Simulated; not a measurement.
Input:

Input:
```yaml
crystal:
  periodic: [false, false, false]
  atoms:
    - {symbol: Si, position_ang: [0.04390558, -0.06769682, -0.01869154]}
    - {symbol: H, position_ang: [-0.15716933, 1.17845905, -0.86390070]}
    - {symbol: H, position_ang: [-0.74566751, 0.21360056, 1.24825763]}
    - {symbol: H, position_ang: [1.45766956, 0.44463684, 0.60925713]}
    - {symbol: H, position_ang: [-1.16951085, -0.88894093, -0.73193245]}
basis:
  gaussian:
    orbitals: def2-TZVPD
hamiltonian:
  xc: {name: B2GP-PLYP}
total_charge: -1
magnetization: {spin_polarized: true, initial_magnetization: 1}
correlation: {electrons: outside_noble_gas}
```

### Question
Predict the final energy.

### Answer
-291.65235 Eh (B2GP-PLYP/def2-TZVPD). The basis has 79 functions.
